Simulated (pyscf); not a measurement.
PySCF, gas phase, ωB97X-D3(BJ)/def2-SVP geometries.

Q: For the elementary gas-phase step O=Ru(=O)(=O)=S + H₂ → O=Ru(=O)=O [singlet] + H₂S (singlet surface; Ru–S, H–H broken, H–S, H–S formed), what barrier and reaction energy does ωB97M-D3(BJ)/def2-TZVP give, measured from the separated reactants?

A: ΔE‡ = 1.82 eV, ΔE = -1.20 eV. Zero-point energy shifts the barrier by +0.01 eV. It is a concerted two-bond exchange, with an imaginary mode of 957i cm⁻¹. One saddle was located; it need not be the lowest between these sides. One closed-shell reference is unstable to symmetry breaking; treat the single-reference values with care. Elements past Kr carry the def2 core potentials, without spin-orbit coupling.
